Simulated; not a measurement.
Debugging a single point in a Gaussian basis of CCl2, SMILES Cl[C]Cl (the DFT code, driven from Python).

`energy_ccl2.py`
```python
"""Single point of CCl2 in a Gaussian basis."""

from pathlib import Path

import dft as az
from ase import Atoms

atoms = Atoms(["Cl", "C", "Cl"], positions=[
    (1.2806, -0.4498, 0.6555),
    (-0.1692, -0.4276, -0.1387),
    (-1.1114, 0.8774, -0.5168),
])
molecule = az.Crystal.molecule_from_ase(atoms)

setup = molecule.calculation().basis(gaussian="cc-pVTZ").functional(az.LibraryFunctional("B2PLYP")).orbitals()
out = setup.run(cores=2, runs_dir="ccl2_runs")
r = out.report

print(f"E = {r['free_energy_ev']:.6f} eV = {r['free_energy_ev'] / 27.211386246:.7f} Ha")
print("converged:", r["converged"], " doubts:", r["published_state_doubts"] or "none")

state = r["mean_field"]["state"]
print(f"mean field: {state['energy']['hartree']:.7f} Ha, <S^2> = {abs(state['spin_squared']):.4f}, stability: {state.get('stability', {}).get('kind')}")

lines = Path(r["orbitals_path"]).read_text().splitlines()
field_of = lambda key: [line.split("=")[1].strip() for line in lines if line.startswith(key)]
orbitals = [(27.211386 * float(e), s, float(n)) for e, s, n in zip(field_of("Ene="), field_of("Spin="), field_of("Occup="))]
homo = max(e for e, _, n in orbitals if n > 0.5)
lumo = min(e for e, _, n in orbitals if n < 0.5)
print(f"HOMO {homo:.3f} eV, LUMO {lumo:.3f} eV, gap {lumo - homo:.3f} eV")
```

```console
$ python energy_ccl2.py
Traceback (most recent call last):
  File "energy_ccl2.py", line 16, in <module>
    out = setup.run(cores=2, runs_dir="ccl2_runs")
TypeError: Calculation.run() got an unexpected keyword argument 'cores'
```

Why does it end like this?

The fault: run() has no such keyword. The correction:

Script `energy_ccl2.py`:
```python
"""Single point of CCl2 in a Gaussian basis."""

from pathlib import Path

import dft as az
from ase import Atoms

atoms = Atoms(["Cl", "C", "Cl"], positions=[
    (1.2806, -0.4498, 0.6555),
    (-0.1692, -0.4276, -0.1387),
    (-1.1114, 0.8774, -0.5168),
])
molecule = az.Crystal.molecule_from_ase(atoms)

setup = molecule.calculation().basis(gaussian="cc-pVTZ").functional(az.LibraryFunctional("B2PLYP")).orbitals()
out = setup.run(runs_dir="ccl2_runs")
r = out.report

print(f"E = {r['free_energy_ev']:.6f} eV = {r['free_energy_ev'] / 27.211386246:.7f} Ha")
print("converged:", r["converged"], " doubts:", r["published_state_doubts"] or "none")

state = r["mean_field"]["state"]
print(f"mean field: {state['energy']['hartree']:.7f} Ha, <S^2> = {abs(state['spin_squared']):.4f}, stability: {state.get('stability', {}).get('kind')}")

lines = Path(r["orbitals_path"]).read_text().splitlines()
field_of = lambda key: [line.split("=")[1].strip() for line in lines if line.startswith(key)]
orbitals = [(27.211386 * float(e), s, float(n)) for e, s, n in zip(field_of("Ene="), field_of("Spin="), field_of("Occup="))]
homo = max(e for e, _, n in orbitals if n > 0.5)
lumo = min(e for e, _, n in orbitals if n < 0.5)
print(f"HOMO {homo:.3f} eV, LUMO {lumo:.3f} eV, gap {lumo - homo:.3f} eV")
```

The mended script runs so:

`python energy_ccl2.py` gives:
```text
E = -26072.259413 eV = -958.1378610 Ha
converged: True  doubts: none
mean field: -957.9652777 Ha, <S^2> = 0.0000, stability: minimum
HOMO -7.505 eV, LUMO -1.358 eV, gap 6.147 eV
```

Total energies depend on the basis set; only differences at equal settings carry meaning. The geometry is a force-field or estimated start, not a minimum of this method, and the basis set is short of its limit. Levels such as HOMO and LUMO are orbital energies: with these approximate functionals they aren't the ionisation energy and electron affinity, and their gap isn't the fundamental gap. For a double hybrid the total adds scaled second-order correlation to the self-consistent reference. Hardware and time: 3 s on 1 thread of Arm Neoverse V2 (shared host), peak memory 0.2 GiB.

(Lines on the test bed's own set-up are left out of the output.)
